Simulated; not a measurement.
**Ligand exchange: C2H4S + SiH3(SiH3) → C2H6Si + SiH3(SH)**

Species: C2H4S `C=CS`, singlet; SiH3(SiH3) (disilane), singlet; C2H6Si (vinylsilane) `C=C[SiH3]`, singlet; SiH3(SH) (sulfanylsilane), singlet. The partners trade SH for SiH3: C–SH and Si–SiH3 bonds give way to C–SiH3 and Si–SH.

Shapes, held fixed at every level: PBE0-D4/def2-TZVP. Flexible molecules stand in one conformer, not always the lowest. Programs: an electronic-structure code. Electronic energies: no zero-point or thermal term.

**Question.** Estimate ΔE of this reaction.

**Answer.** The highest level, CCSD(T)/CBS estimate, gives ΔE = -92.2 kJ/mol; the levels span -97.9 to -70.4. The column of differences is taken from that level and isn't an error. No measured value is set beside it here. The CBS estimate extrapolates MP2 from def2-TZVPP and def2-QZVPP and adds CCSD(T) − MP2 in the triple-zeta set, cores frozen. Core time is wall time times threads, on shared x86 and Arm servers, and rough.

```csv
level,kind,ΔE (kJ/mol),less CCSD(T)/CBS estimate,core time (sum over the molecules)
PBE-D4/def2-TZVPP,GGA,-70.4,+21.8,12 s
r2SCAN-D4/def2-TZVPP,meta-GGA,-81.7,+10.5,20 s
PBE0-D4/def2-TZVPP,global hybrid,-78.4,+13.8,14 s
wB97M-V/def2-TZVPP,range-separated hybrid,-94.1,-1.9,44 s
B2PLYP/def2-TZVPP,double hybrid,-90.3,+1.9,20 s
MP2/def2-TZVPP,perturbation theory,-97.9,-5.7,–
CCSD/def2-TZVPP,coupled cluster or CI,-92.7,-0.5,–
CCSD(T)/CBS estimate,coupled cluster or CI,-92.2,0.0,2.4 min
```

Run times: 27 of the runs behind this (inputs of 6 to 9 atoms) took 1.2 to 65 s of wall time each (median 2.8 s), on 2 threads of AMD EPYC 7R13 (where recorded). Among them: PBE-D4/def2-TZVPP single point (4 runs), 1.2 to 1.9 s each; PBE0-D4/def2-TZVP vibrational analysis (3 runs), 20 to 65 s each. This isn't a like-for-like benchmark. Some hosts were shared, and the program was a development build.
